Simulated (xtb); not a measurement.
xtb input:

```bash
xtb mol.xyz --gfn 2 --ohess tight --chrg 0 --uhf 1
```
mol.xyz:
```
11

C      0.01024841     1.63839639     0.01255239
C      1.18906603     0.94358886    -0.00510014
C      1.22088406    -0.45514383     0.01717566
C     -0.03241047    -1.20869607     0.03434158
C     -1.23630285    -0.45518515    -0.00728117
C     -1.22925567     0.91268881     0.00338249
H      2.14870633     1.50113162    -0.01290439
H      2.11212856    -1.04026927    -0.03422204
H      0.00383550    -2.28357419     0.01716820
H     -2.15093834    -1.00502754    -0.01687677
H     -2.16861838     1.47088031    -0.01610762
```

What final total energy does it print?

-15.27119 Eh (GFN2-xTB).
